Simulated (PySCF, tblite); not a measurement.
# C2H5OP: diradical character

What do calculations give for the diradical character of C2H5OP (`CO[C]P`)?

Programs: tblite 0.8.0 and PySCF 2.14.0, with routines of our own; each step states its level. All values are computed. Atoms count from 0.

## Step 1: The starting structure

9 atoms, charge 0, high-spin multiplicity 3; geometry from: distance geometry.

## Step 2: Geometry optimisation with GFN2-xTB, multiplicity 3

Job settings and geometry (Å):

```
{"job": {"kind": "relax", "method": "GFN2-xTB"}, "charge": 0, "multiplicity": 3}
C      0.184800    -0.316200    -1.194500
O     -1.076100     0.096600    -0.816600
C     -1.290300    -0.227600     0.517000
P      1.556400     0.348400    -0.163400
H     -2.301100    -0.674600     0.674800
H     -1.242800     0.692900     1.117500
H     -0.565600    -0.974100     0.891600
H      2.063200     1.624100    -0.582300
H      2.671500    -0.569600    -0.016800
```

Started as:

```bash
OMP_NUM_THREADS=1 python exch_run.py task.json out
```

One launch serves the whole session: the jobs run in the order shown.

Standard output:

```text
step      E/eV     max force
  0    -359.51093    3.118
  1    -359.77834    1.418
  2    -359.96655    1.556
  3    -360.11156    1.400
  4    -360.26972    1.615
  5    -360.35273    0.986
  6    -360.41275    0.852
  7    -360.44508    0.626
  8    -360.47655    0.445
  9    -360.49844    0.438
 10    -360.51899    0.398
 11    -360.53595    0.370
 12    -360.54945    0.308
 13    -360.55731    0.278
 14    -360.56215    0.226
 15    -360.56701    0.221
 16    -360.57199    0.235
 17    -360.57606    0.194
 18    -360.57905    0.183
 19    -360.58157    0.130
 20    -360.58376    0.129
 21    -360.58541    0.118
 22    -360.58629    0.098
 23    -360.58696    0.075
 24    -360.58786    0.111
 25    -360.58891    0.118
 26    -360.58974    0.085
 27    -360.59026    0.053
 28    -360.59065    0.071
 29    -360.59101    0.058
 30    -360.59129    0.044
 31    -360.59147    0.037
 32    -360.59160    0.041
 33    -360.59180    0.063
 34    -360.59210    0.067
 35    -360.59248    0.069
 36    -360.59288    0.057
 37    -360.59326    0.060
 38    -360.59365    0.064
 39    -360.59413    0.068
 40    -360.59462    0.062
 41    -360.59493    0.040
 42    -360.59509    0.031
 43    -360.59522    0.031
 44    -360.59537    0.039
 45    -360.59557    0.042
 46    -360.59575    0.038
 47    -360.59586    0.026
 48    -360.59592    0.024
 49    -360.59599    0.026
 50    -360.59611    0.033
 51    -360.59628    0.040
 52    -360.59646    0.037
 53    -360.59662    0.035
 54    -360.59675    0.039
 55    -360.59686    0.036
 56    -360.59696    0.028
 57    -360.59701    0.020
```

Step by step: (not every step is listed)

| step | energy from step 0 (eV) | largest force (eV/Å) |
| --- | --- | --- |
| 0 | 0.0000 | 3.1180 |
| 1 | -0.2674 | 1.4177 |
| 2 | -0.4556 | 1.5556 |
| 3 | -0.6006 | 1.3999 |
| 4 | -0.7588 | 1.6145 |
| 5 | -0.8418 | 0.9861 |
| 6 | -0.9018 | 0.8516 |
| 7 | -0.9342 | 0.6256 |
| 8 | -0.9656 | 0.4454 |
| 12 | -1.0385 | 0.3085 |
| 16 | -1.0611 | 0.2348 |
| 20 | -1.0728 | 0.1286 |
| 24 | -1.0769 | 0.1108 |
| 28 | -1.0797 | 0.0713 |
| 32 | -1.0807 | 0.0409 |
| 36 | -1.0820 | 0.0565 |
| 40 | -1.0837 | 0.0622 |
| 44 | -1.0844 | 0.0388 |
| 48 | -1.0850 | 0.0239 |
| 52 | -1.0855 | 0.0374 |
| 53 | -1.0857 | 0.0355 |
| 54 | -1.0858 | 0.0392 |
| 55 | -1.0859 | 0.0361 |
| 56 | -1.0860 | 0.0281 |
| 57 | -1.0861 | 0.0197 |

Distances of close pairs at the start and the end, largest changes first:

| bond | before (Å) | after (Å) | change (Å) |
| --- | --- | --- | --- |
| C0–P3 | 1.840 | 1.717 | -0.123 |
| C0–O1 | 1.380 | 1.309 | -0.070 |
| P3–H8 | 1.452 | 1.415 | -0.036 |
| P3–H7 | 1.435 | 1.406 | -0.029 |
| C2–H4 | 1.116 | 1.088 | -0.028 |
| O1–C2 | 1.389 | 1.416 | +0.027 |
| C2–H6 | 1.106 | 1.096 | -0.010 |
| C2–H5 | 1.100 | 1.095 | -0.005 |

The final coordinates are the input of the step that follows.

## Step 3: Relaxing the molecule at PBE0-D3(BJ)/def2-SVP, multiplicity 3

Job settings and geometry (Å):

```
{"job": {"kind": "geom", "xc": "PBE0", "basis": "def2-SVP", "d3": "d3bj", "grid": 1, "mult": 3}, "charge": 0, "multiplicity": 3}
C      0.314486     0.136541    -0.960655
O     -0.875498    -0.362326    -0.740091
C     -1.413796    -0.304801     0.568582
P      1.716165     0.354048     0.007580
H     -2.450965    -0.627708     0.503558
H     -1.352931     0.714842     0.962422
H     -0.845987    -0.970621     1.228641
H      2.227315     1.520404    -0.588263
H      2.708336    -0.448491    -0.604832
```

Standard output:

```text
step   0  E = -495.11905460  max force = 0.022745
step   1  E = -495.12143030  max force = 0.007815
step   2  E = -495.12227057  max force = 0.003651
step   3  E = -495.12345638  max force = 0.005779
step   4  E = -495.12362496  max force = 0.005124
step   5  E = -495.12377441  max force = 0.002041
step   6  E = -495.12379795  max force = 0.000465
step   7  E = -495.12380207  max force = 0.000481
step   8  E = -495.12380289  max force = 0.000527
step   9  E = -495.12380241  max force = 0.000216
optimisation converged
```

It took 31 s on 1 thread of Arm Neoverse V2, shared host; peak memory 0.34 GiB.

Step by step:

| step | energy from step 0 (eV) | largest force component (eV/Å) |
| --- | --- | --- |
| 0 | 0.0000 | 1.1696 |
| 1 | -0.0646 | 0.4019 |
| 2 | -0.0875 | 0.1877 |
| 3 | -0.1198 | 0.2972 |
| 4 | -0.1244 | 0.2635 |
| 5 | -0.1284 | 0.1050 |
| 6 | -0.1291 | 0.0239 |
| 7 | -0.1292 | 0.0247 |
| 8 | -0.1292 | 0.0271 |
| 9 | -0.1292 | 0.0111 |

Close pairs (by a distance rule), those that changed most:

| bond | before (Å) | after (Å) | change (Å) |
| --- | --- | --- | --- |
| C0–P3 | 1.717 | 1.801 | +0.083 |
| P3–H8 | 1.415 | 1.436 | +0.021 |
| P3–H7 | 1.406 | 1.426 | +0.020 |
| C2–H4 | 1.088 | 1.097 | +0.009 |
| C2–H6 | 1.096 | 1.103 | +0.007 |
| C0–O1 | 1.309 | 1.316 | +0.007 |
| C2–H5 | 1.095 | 1.101 | +0.007 |
| O1–C2 | 1.416 | 1.421 | +0.004 |

The end geometry stands in the next job.

| at the end point | value |
| --- | --- |
| point group (found at 0.08 Å tolerance) | C1 |
| dipole moment (D) | n/a |
| ⟨S²⟩ | 2.009 |

## Step 4: Optimising the geometry at PBE0-D3(BJ)/def2-SVP, multiplicity 1 (broken symmetry allowed)

Job settings and geometry (Å):

```
{"job": {"kind": "geom", "xc": "PBE0", "basis": "def2-SVP", "d3": "d3bj", "grid": 1, "mult": 1, "from_first": true, "bs": true}, "charge": 0, "multiplicity": 1}
C      0.308871     0.312990    -0.823648
O     -0.763768    -0.425961    -0.637711
C     -1.482411    -0.266053     0.577312
P      1.916574     0.088759    -0.043893
H     -2.334188    -0.956678     0.541407
H     -1.845389     0.768715     0.680763
H     -0.838606    -0.514787     1.437929
H      2.383595     1.425528    -0.208594
H      2.682447    -0.420625    -1.146623
```

Standard output:

```text
step   0  E = -495.10966114  max force = 0.009322
step   1  E = -495.11235654  max force = 0.013051
step   2  E = -495.11692389  max force = 0.016445
step   3  E = -495.12482637  max force = 0.016906
step   4  E = -495.13500594  max force = 0.016098
step   5  E = -495.13724979  max force = 0.018777
step   6  E = -495.13971729  max force = 0.007553
step   7  E = -495.14137401  max force = 0.006915
step   8  E = -495.14228841  max force = 0.009017
step   9  E = -495.14288679  max force = 0.004247
step  10  E = -495.14309301  max force = 0.001484
step  11  E = -495.14315738  max force = 0.000455
step  12  E = -495.14317237  max force = 0.000377
optimisation converged
```

It took 48 s on 1 thread of Arm Neoverse V2, shared host; peak memory 0.34 GiB.

Step by step:

| step | energy from step 0 (eV) | largest force component (eV/Å) |
| --- | --- | --- |
| 0 | 0.0000 | 0.4794 |
| 1 | -0.0733 | 0.6711 |
| 2 | -0.1976 | 0.8456 |
| 3 | -0.4127 | 0.8693 |
| 4 | -0.6897 | 0.8278 |
| 5 | -0.7507 | 0.9656 |
| 6 | -0.8179 | 0.3884 |
| 7 | -0.8630 | 0.3556 |
| 8 | -0.8878 | 0.4637 |
| 9 | -0.9041 | 0.2184 |
| 10 | -0.9097 | 0.0763 |
| 11 | -0.9115 | 0.0234 |
| 12 | -0.9119 | 0.0194 |

Distances of close pairs at the start and the end, largest changes first:

| bond | before (Å) | after (Å) | change (Å) |
| --- | --- | --- | --- |
| C0–O1 | 1.316 | 1.293 | -0.023 |
| P3–H7 | 1.426 | 1.415 | -0.011 |
| O1–C2 | 1.421 | 1.431 | +0.010 |
| C0–P3 | 1.801 | 1.809 | +0.008 |
| C2–H6 | 1.103 | 1.100 | -0.003 |
| C2–H4 | 1.097 | 1.096 | -0.001 |
| C2–H5 | 1.101 | 1.102 | +0.001 |
| P3–H8 | 1.436 | 1.436 | +0.000 |

Final coordinates:

| atom | x (Å) | y (Å) | z (Å) |
| --- | --- | --- | --- |
| C0 | 0.16613 | 0.32982 | -1.36242 |
| O1 | -0.93794 | -0.14729 | -0.88753 |
| C2 | -1.17326 | -0.37697 | 0.50519 |
| P3 | 1.45434 | 0.92549 | -0.24032 |
| H4 | -2.22851 | -0.65457 | 0.61317 |
| H5 | -0.96399 | 0.54489 | 1.07161 |
| H6 | -0.53022 | -1.19379 | 0.86493 |
| H7 | 2.55582 | 0.55405 | -1.04655 |
| H8 | 1.68474 | 0.03026 | 0.85888 |

| at the end point | value |
| --- | --- |
| point group (found at 0.08 Å tolerance) | C1 |
| dipole moment (D) | n/a |
| ⟨S²⟩ | 0.000 |

## Step 5: Diradical character: CASSCF and SC-NEVPT2/def2-SVP (2,2), geometry of multiplicity 3

Settings changed since step 4:

```diff
@@ -1,2 +1,2 @@
-{"job": {"kind": "geom", "xc": "PBE0", "basis": "def2-SVP", "d3": "d3bj", "grid": 1, "mult": 1, "from_first": true, "bs": true}, "charge": 0, "multiplicity": 1}
+{"job": {"kind": "cas", "basis": "def2-SVP", "active": "magnetic"}, "charge": 0, "high_spin_multiplicity": 3}
 C      0.308871     0.312990    -0.823648
```

With the program's defaults for keys left out, this is: CASSCF and SC-NEVPT2/def2-SVP spin states, gas phase.

Standard output:

```text
start orbitals: natural orbitals of the high-spin HF determinant (converged)
active space: 2 electrons in 2 orbitals, 19 closed; orbitals optimised for multiplicities 3 1
macro   0  E = -493.8717518467  dE =  0.000e+00  |g| = 1.492e-01
macro   1  E = -493.8744214588  dE = -2.670e-03  |g| = 3.827e-02
macro   2  E = -493.8747452601  dE = -3.238e-04  |g| = 1.474e-02
macro   3  E = -493.8747784746  dE = -3.321e-05  |g| = 7.778e-03
macro   4  E = -493.8747879446  dE = -9.470e-06  |g| = 2.639e-03
macro   5  E = -493.8747893983  dE = -1.454e-06  |g| = 1.152e-03
macro   6  E = -493.8747897884  dE = -3.900e-07  |g| = 4.524e-04
macro   7  E = -493.8747898320  dE = -4.360e-08  |g| = 1.775e-04
CASSCF converged, mean energy = -493.8747898320
2S+1 = 3  root 0  E(CAS) = -493.89471347  E(NEVPT2) = -494.43298567  occupations 1.000 1.000
2S+1 = 1  root 0  E(CAS) = -493.85486620  E(NEVPT2) = -494.39561563  occupations 1.702 0.298
2S+1 = 1  root 1  E(CAS) = -493.81041359  E(NEVPT2) = -494.37867939  occupations 1.026 0.974
2S+1 = 1  root 2  E(CAS) = -493.73646520  E(NEVPT2) = -494.31987888  occupations 1.702 0.298
D(spin-spin) = 0.6114 cm-1, E/D = 0.149
D(spin-orbit) = 0.0514 cm-1, D(total) = 0.6622 cm-1, E/D = 0.137
```

It took 1.9 s on 1 thread of Arm Neoverse V2, shared host; peak memory 0.34 GiB.

From this job:

| quantity | value |
| --- | --- |
| J (CASSCF) | 4373 cm⁻¹ |
| J (NEVPT2) | 4101 cm⁻¹ |
| low less high spin (NEVPT2) | 23.5 kcal/mol |
| diradical index y0 | 0.30 |
| zero-field D | 0.662 cm⁻¹ |

Mulliken spin populations of the high-spin state:

| atom | value (e) |
| --- | --- |
| C0 | 1.73 |
| O1 | 0.10 |
| C2 | 0.02 |
| P3 | 0.12 |
| H4 | 0.00 |
| H5 | 0.01 |
| H6 | 0.00 |
| H7 | 0.01 |
| H8 | 0.02 |

## Step 6: Diradical character: CASSCF and SC-NEVPT2/def2-SVP (2,2), geometry of multiplicity 3

Settings changed since step 5:

```diff
@@ -1,2 +1,2 @@
-{"job": {"kind": "cas", "basis": "def2-SVP", "active": "magnetic"}, "charge": 0, "high_spin_multiplicity": 3}
+{"job": {"kind": "cas", "basis": "def2-SVP", "active": "natural", "max": 8, "thr": 0.006, "orbitals": "high"}, "charge": 0, "high_spin_multiplicity": 3}
 C      0.308871     0.312990    -0.823648
```

Method: CASSCF and SC-NEVPT2/def2-SVP spin states, gas phase.

Standard output:

```text
start orbitals: natural orbitals of the high-spin HF determinant (converged)
active space: 2 electrons in 2 orbitals, 19 closed; orbitals optimised for multiplicities 3
macro   0  E = -493.8971235629  dE =  0.000e+00  |g| = 2.719e-02
macro   1  E = -493.8973980540  dE = -2.745e-04  |g| = 1.366e-02
macro   2  E = -493.8974788162  dE = -8.076e-05  |g| = 6.831e-03
macro   3  E = -493.8974878627  dE = -9.047e-06  |g| = 3.122e-03
macro   4  E = -493.8974903783  dE = -2.516e-06  |g| = 1.228e-03
macro   5  E = -493.8974906040  dE = -2.257e-07  |g| = 6.378e-04
macro   6  E = -493.8974906573  dE = -5.331e-08  |g| = 1.678e-04
CASSCF converged, mean energy = -493.8974906573
2S+1 = 3  root 0  E(CAS) = -493.89749066  E(NEVPT2) = -494.43158182  occupations 1.000 1.000
2S+1 = 1  root 0  E(CAS) = -493.84536457  E(NEVPT2) = -494.39085997  occupations 1.645 0.355
2S+1 = 1  root 1  E(CAS) = -493.81672934  E(NEVPT2) = -494.37607099  occupations 1.029 0.971
2S+1 = 1  root 2  E(CAS) = -493.73965637  E(NEVPT2) = -494.31923765  occupations 1.645 0.355
D(spin-spin) = 0.6491 cm-1, E/D = 0.125
D(spin-orbit) = 0.0458 cm-1, D(total) = 0.6946 cm-1, E/D = 0.117
```

It took 1 s on 1 thread of Arm Neoverse V2, shared host; peak memory 0.34 GiB.

J and the spin gap of this run are not to be taken as properties: the orbitals were optimised for multiplicity 3 alone, so the other state lies too high.

## Step 7: Diradical character: HF/def2-SVP, geometry of multiplicity 3

Settings changed since step 6:

```diff
@@ -1,2 +1,2 @@
-{"job": {"kind": "cas", "basis": "def2-SVP", "active": "natural", "max": 8, "thr": 0.006, "orbitals": "high"}, "charge": 0, "high_spin_multiplicity": 3}
+{"job": {"kind": "bs", "xc": "HF", "basis": "def2-SVP", "rks": true, "grid": 1}, "charge": 0, "high_spin_multiplicity": 3}
 C      0.308871     0.312990    -0.823648
```

With the program's defaults for keys left out, this is: HF/def2-SVP high-spin, broken-symmetry and restricted single points, gas phase.

Standard output:

```text
high-spin state, multiplicity 3
final grid: 72416 points
cycle   1  E = -493.7989821421  dE =  3.973e-01  |g| = 3.469e-01  |ddm| = 2.197e+00
cycle   2  E = -493.8789302061  dE = -7.995e-02  |g| = 1.580e-01  |ddm| = 5.307e-01
cycle   3  E = -493.8956037401  dE = -1.667e-02  |g| = 6.910e-02  |ddm| = 1.887e-01
cycle   4  E = -493.9016478130  dE = -6.044e-03  |g| = 2.751e-02  |ddm| = 1.398e-01
cycle   5  E = -493.9032688369  dE = -1.621e-03  |g| = 1.441e-02  |ddm| = 7.876e-02
cycle   6  E = -493.9038262050  dE = -5.574e-04  |g| = 6.074e-03  |ddm| = 5.348e-02
cycle   7  E = -493.9039377352  dE = -1.115e-04  |g| = 2.806e-03  |ddm| = 2.679e-02
cycle   8  E = -493.9039650275  dE = -2.729e-05  |g| = 1.173e-03  |ddm| = 1.594e-02
cycle   9  E = -493.9039704936  dE = -5.466e-06  |g| = 5.256e-04  |ddm| = 8.101e-03
cycle  10  E = -493.9039716693  dE = -1.176e-06  |g| = 2.090e-04  |ddm| = 4.257e-03
cycle  11  E = -493.9039718363  dE = -1.670e-07  |g| = 8.873e-05  |ddm| = 1.611e-03
cycle  12  E = -493.9039718584  dE = -2.218e-08  |g| = 4.272e-05  |ddm| = 4.420e-04
cycle  13  E = -493.9039718629  dE = -4.511e-09  |g| = 2.092e-05  |ddm| = 1.601e-04
converged SCF energy = -493.9039718629

broken-symmetry state, M_S = 0, start: spins of the second site flipped
final grid: 34312 points
cycle   1  E = -493.8751583498  dE = -9.933e-03  |g| = 3.631e-02  |ddm| = 1.398e-01
cycle   2  E = -493.8769826781  dE = -1.824e-03  |g| = 1.784e-02  |ddm| = 6.044e-02
cycle   3  E = -493.8778868366  dE = -9.042e-04  |g| = 9.769e-03  |ddm| = 5.590e-02
cycle   4  E = -493.8781817822  dE = -2.949e-04  |g| = 6.287e-03  |ddm| = 3.004e-02
cycle   5  E = -493.8783828620  dE = -2.011e-04  |g| = 3.136e-03  |ddm| = 3.601e-02
cycle   6  E = -493.8784255574  dE = -4.270e-05  |g| = 2.503e-03  |ddm| = 1.246e-02
cycle   7  E = -493.8784628873  dE = -3.733e-05  |g| = 2.134e-03  |ddm| = 1.265e-02
cycle   8  E = -493.8784976523  dE = -3.476e-05  |g| = 1.994e-03  |ddm| = 1.230e-02
cycle   9  E = -493.8785518809  dE = -5.423e-05  |g| = 1.813e-03  |ddm| = 2.090e-02
cycle  10  E = -493.8786297179  dE = -7.784e-05  |g| = 1.535e-03  |ddm| = 3.488e-02
cycle  11  E = -493.8787496092  dE = -1.199e-04  |g| = 9.764e-04  |ddm| = 8.203e-02
cycle  12  E = -493.8787624806  dE = -1.287e-05  |g| = 6.076e-04  |ddm| = 1.520e-02
cycle  13  E = -493.8787786276  dE = -1.615e-05  |g| = 4.903e-04  |ddm| = 3.770e-02
cycle  14  E = -493.8787797247  dE = -1.097e-06  |g| = 2.214e-04  |ddm| = 8.145e-03
cycle  15  E = -493.8787798684  dE = -1.437e-07  |g| = 8.707e-05  |ddm| = 1.623e-03
cycle  16  E = -493.8787799045  dE = -3.605e-08  |g| = 5.860e-05  |ddm| = 1.858e-03
cycle  17  E = -493.8787799132  dE = -8.676e-09  |g| = 1.813e-05  |ddm| = 2.421e-04
converged SCF energy = -493.8787799132

<S^2> high spin = 2.0227, broken symmetry = 0.9618
E(HS) - E(BS) = -5528.99 cm-1
J_noodleman = 5528.99 cm-1
J_unprojected = 2764.50 cm-1
J_yamaguchi = 5211.16 cm-1

restricted closed-shell singlet
final grid: 34312 points
cycle   1  E = -493.8395880568  dE = -1.127e-02  |g| = 4.525e-02  |ddm| = 2.673e-01
cycle   2  E = -493.8405570209  dE = -9.690e-04  |g| = 1.822e-02  |ddm| = 8.553e-02
cycle   3  E = -493.8407535023  dE = -1.965e-04  |g| = 1.062e-02  |ddm| = 3.221e-02
cycle   4  E = -493.8408346430  dE = -8.114e-05  |g| = 3.624e-03  |ddm| = 2.620e-02
cycle   5  E = -493.8408574115  dE = -2.277e-05  |g| = 2.504e-03  |ddm| = 1.212e-02
cycle   6  E = -493.8408785619  dE = -2.115e-05  |g| = 2.136e-03  |ddm| = 1.338e-02
cycle   7  E = -493.8409030826  dE = -2.452e-05  |g| = 1.720e-03  |ddm| = 1.841e-02
cycle   8  E = -493.8409369360  dE = -3.385e-05  |g| = 8.794e-04  |ddm| = 3.950e-02
cycle   9  E = -493.8409448742  dE = -7.938e-06  |g| = 2.229e-04  |ddm| = 2.570e-02
cycle  10  E = -493.8409450858  dE = -2.116e-07  |g| = 6.879e-05  |ddm| = 4.104e-03
cycle  11  E = -493.8409450911  dE = -5.287e-09  |g| = 2.470e-05  |ddm| = 4.432e-04
converged SCF energy = -493.8409450911
```

It took 1.4 s on 1 thread of Arm Neoverse V2, shared host; peak memory 0.34 GiB.

Key values:

| quantity | value |
| --- | --- |
| J (Yamaguchi) | 5211 cm⁻¹ |
| low less high spin, projected | 30.1 kcal/mol |
| closed shell less high spin (no spin gap: the broken-symmetry state lies far lower) | 39.5 kcal/mol |

[end of part 1 of 4]
